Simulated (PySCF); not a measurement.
Species: C3H7NO2.
Bonds: C1–C2, C2–C3, C2–N4, N4–O5 (double), N4–O6. Hydrogens: H7, H8, H9 on C1; H10 on C2; H11, H12, H13 on C3.
Bond orders are those of one Lewis drawing.

Method: PySCF, PBE0-D3(BJ)/def2-SVP geometry optimisation, gas phase; density fitting, grid level 1; the optimiser is geomeTRIC in internal coordinates, started from a GFN2-xTB structure with every atom displaced at random (about 0.01 Å).

Step 0: E = -8790.6818 eV
```
atom  x, y, z in Å  |  force x, y, z in eV/Å
C1     -0.8689   -0.7015   -0.5501   -0.794   2.293   0.352
C2     -0.0774    0.5511   -0.9303    0.732  -1.271   0.355
C3      1.4009    0.2528   -0.9829    0.342   0.373   0.692
N4     -0.2659    1.5923    0.1098   -1.619   0.922  -0.636
O5     -0.7874    2.6306   -0.2550    0.409  -0.178   0.075
O6      0.0125    1.3225    1.2420    0.545  -0.249   0.800
H7     -0.5829   -1.0319    0.4305    0.265  -0.329   0.785
H8     -1.9356   -0.4410   -0.5463   -0.151  -0.184   0.101
H9     -0.7155   -1.4603   -1.2596    0.352  -1.345  -1.266
H10    -0.4206    0.9851   -1.8615   -0.247   0.271  -0.313
H11     1.6078   -0.5297   -1.6938    0.131  -0.507  -0.585
H12     1.7642   -0.0828    0.0100   -0.166   0.110  -0.270
H13     1.9596    1.1510   -1.2648    0.202   0.092  -0.089
```

Step 1: E = -8790.8130 eV
```
atom  x, y, z in Å  |  force x, y, z in eV/Å
C1     -0.8880   -0.6927   -0.5308    0.224  -0.445  -0.224
C2     -0.0721    0.5196   -0.9154   -0.227   0.203  -0.045
C3      1.4201    0.2673   -0.9847    0.004  -0.111  -0.065
N4     -0.3150    1.6090    0.1110    0.535  -0.501   0.127
O5     -0.6500    2.6849   -0.3056   -0.235   0.420   0.019
O6     -0.0944    1.3218    1.2687   -0.172   0.144  -0.183
H7     -0.5723   -1.0622    0.4575   -0.036   0.006  -0.078
H8     -1.9616   -0.4705   -0.5008   -0.081   0.044   0.004
H9     -0.7216   -1.4931   -1.2831   -0.083   0.231   0.272
H10    -0.4390    0.9702   -1.8506    0.043  -0.064   0.068
H11     1.6321   -0.4890   -1.7571   -0.027   0.058   0.037
H12     1.7826   -0.1106   -0.0204    0.051  -0.012   0.070
H13     1.9702    1.1834   -1.2405    0.003   0.026  -0.001
```

Problem. Estimate the geometry and energy of step 2. (The exact step hangs on the optimiser's Hessian estimate; all steps are aligned on step 1, rigid shifts and turns removed.)

Solution. E = -8790.8094 eV, largest force 0.694 eV/Å
```
atom  x, y, z in Å  |  force x, y, z in eV/Å
C1     -0.8829   -0.6943   -0.5317    0.004  -0.029  -0.019
C2     -0.0680    0.5224   -0.9196    0.038   0.257  -0.072
C3      1.4240    0.2613   -0.9872    0.027  -0.045  -0.021
N4     -0.2972    1.6202    0.1010   -0.451  -0.213   0.483
O5     -0.6786    2.7013   -0.2741    0.144  -0.016  -0.393
O6     -0.1168    1.3174    1.2592    0.228  -0.055   0.018
H7     -0.5703   -1.0633    0.4552   -0.006   0.012  -0.007
H8     -1.9577   -0.4648   -0.5004   -0.004   0.006   0.015
H9     -0.7262   -1.4942   -1.2727   -0.001   0.070   0.026
H10    -0.4322    0.9661   -1.8558    0.016  -0.011  -0.025
H11     1.6295   -0.4972   -1.7563    0.005   0.008   0.001
H12     1.7911   -0.1121   -0.0200   -0.009   0.015  -0.005
H13     1.9761    1.1753   -1.2493    0.009   0.001   0.000
```

The energy changes by +0.0036 eV. The first-order estimate −F·Δx gives -0.0276 eV and the mean of the old and new forces, exact on a quadratic surface, +0.0037 eV. The step makes an angle of 69° with the force vector and moves no atom by more than 0.046 Å. The energy falls at the start of this step and ends higher, so the step passed the lowest point of its straight line.

The cost below is that of the whole optimisation. Time: 29 s of wall time; peak memory 0.50 GiB. Hardware: an Arm Neoverse V2 with one thread, on a shared host.
